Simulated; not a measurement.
Input file:

```yaml
crystal:
  periodic: [false, false, false]
  atoms:
    - {symbol: N, position_ang: [0.000000, -0.759800, 0.665432]}
    - {symbol: B, position_ang: [0.000000, 0.473968, 1.177819]}
    - {symbol: Si, position_ang: [0.000000, 0.151704, -0.859531]}
    - {symbol: H, position_ang: [0.000000, 1.247631, 2.069996]}
basis:
  gaussian: {orbitals: cc-pVDZ}
magnetization: {spin_polarized: true, initial_magnetization: 3}
correlation: {method: ccsd, electrons: outside_noble_gas}
output: {forces: true}
```

```sh
$ dft run in.yaml --threads 1 --pin off --events-out ev --progress --plain --max-ram 2393MiB
```

Roughly how long does this take on 1 thread of Arm Neoverse V2, shared host, and how much host memory?

8.5 s wall and 0.21 GiB.

```
496 factors; integrals over basis functions are off by at most 7.4e-4 eV
mean field evaluation 1: about -10024.2350 eV, gradient 2.2e1 eV
mean field evaluation 2: about -10024.3729 eV, gradient 2.2e1 eV
mean field evaluation 4: about -10027.5326 eV, gradient 3.1e0 eV
mean field evaluation 8: about -10027.8742 eV, gradient 3.5e-1 eV
mean field evaluation 16: about -10027.8950 eV, gradient 2.1e-6 eV
mean field evaluation 32: about -10026.7012 eV, gradient 1.4e-1 eV
mean field evaluation 64: about -10026.7163 eV, gradient 1.6e-3 eV
mean field evaluation 96: about -10024.3351 eV, gradient 7.2e0 eV
mean field evaluation 128: about -10021.4039 eV, gradient 4.0e-1 eV
mean field evaluation 160: about -10024.0687 eV, gradient 1.5e-2 eV
...
cycle   2  -8.39939528 eV  change   -1.0e-3 eV  update   1.6e-3
cycle   3  -8.39876033 eV  change    6.3e-4 eV  update   6.9e-4
cycle   4  -8.39907369 eV  change   -3.1e-4 eV  update   3.6e-4
cycle   5  -8.39976812 eV  change   -6.9e-4 eV  update   1.2e-4
cycle   6  -8.39981932 eV  change   -5.1e-5 eV  update   6.6e-5
cycle   7  -8.39973903 eV  change    8.0e-5 eV  update   3.8e-5
cycle   8  -8.39971461 eV  change    2.4e-5 eV  update   1.4e-5
cycle   9  -8.39971309 eV  change    1.5e-6 eV  update   7.0e-6
cycle  10  -8.39971678 eV  change   -3.7e-6 eV  update   2.4e-6
cycle  11  -8.39971692 eV  change   -1.4e-7 eV  update   1.3e-6
the calculation of the forces begins
Total energy: -10036.29467523 eV, -368.8270264700 hartree
Atom 0 at     0.000000    -0.759800     0.665432 Å, force     0.000000    -0.959439     0.859096 eV/Å
Atom 1 at     0.000000     0.473968     1.177819 Å, force     0.000000     0.136267     0.521920 eV/Å
Atom 2 at     0.000000     0.151704    -0.859531 Å, force     0.000000     0.571795    -1.532308 eV/Å
Atom 3 at     0.000000     1.247631     2.069996 Å, force     0.000000     0.251377     0.151292 eV/Å
Dipole moment:    -0.000000     0.301566    -0.066463 e Å
```

Forces (eV/Å):
```
N    0.000 -0.959  0.859
B    0.000  0.136  0.522
Si   0.000  0.572 -1.532
H    0.000  0.251  0.151
```
